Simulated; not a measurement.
## LiB2: from a trial structure to a relaxed crystal

Level of theory: DFT PBE, scalar-relativistic, plane waves, PAW. Cutoff 420 eV, Γ-centred k mesh, Gaussian smearing, no spin polarisation in the final step.

LiB2 was placed on the Fe2P structure type (P-62m, No. 189), with Li in place of P, B in place of Fe, at a guessed volume.

```
Li B
1.0
     5.04400    0.00000    0.00000
    -2.52200    4.36823    0.00000
     0.00000    0.00000    2.94984
Li B
3 6
Direct
  0.33333 0.66667 0.00000
  0.66667 0.33333 0.00000
  0.00000 0.00000 0.50000
  0.25600 0.00000 0.00000
  0.74399 0.74399 0.00000
  0.00000 0.25600 0.00000
  0.58901 0.00000 0.50000
  0.41099 0.41099 0.50000
  0.00000 0.58901 0.50000
```

Cell and atoms relax at zero pressure; the relaxation can't lower the symmetry of the start. After a coarse first stage the cell is made exact in the group found at 0.06 Å.

The zero of energy is the elements' standard structures at the same level; no fitted shifts are applied.

Task: What does it relax into?

Result: It keeps P-62m (No. 189), but not the shape of the type it started on. Conventional cell: a = 6.931 Å, c = 3.072 Å. Li on Wyckoff site c (2 atoms of the primitive cell) is coordinated by 3 B at 2.35 Å, 6 B at 2.76 Å and 2 Li at 3.07 Å; Li on Wyckoff site b (1 atom of the primitive cell) is coordinated by 3 B at 2.35 Å, 6 B at 2.70 Å and 2 Li at 3.07 Å; B on Wyckoff site f (3 atoms of the primitive cell) has 2 B at 1.54 Å; B on Wyckoff site g (3 atoms of the primitive cell) is coordinated by 2 B at 1.54 Å.

Space group P-62m (No. 189). a = 6.931 Å, b = 6.931 Å, c = 3.072 Å, α = 90.00°, β = 90.00°, γ = 120.00°
```tsv
atom	site	symmetry	x	y	z
Li	2c	-6..	0.3333	0.6667	0.0000
Li	1b	-62m	0.0000	0.0000	0.5000
B	3f	m2m	0.3209	0.0000	0.0000
B	3g	m2m	0.3387	0.0000	0.5000
```

Task: What are its volume, energy, density and gap?

Result: The volume per atom is 14.20 Å³, the density is 1.11 g/cm³ and the energy over the elements is 0.32 eV/atom. The gap on the 6×6×12 mesh is 0 eV (a metal).

The final run used a 6×6×12 mesh on its 9-atom cell and 0.10 eV smearing. For metals, differences of a few meV/atom aren't resolved. Symmetry constrained the relaxation, so the result can be a saddle point.

Cost: 3 runs of about 1.8 core-minutes in all, on Intel Xeon 6975P-C (Granite Rapids) (shared hosts).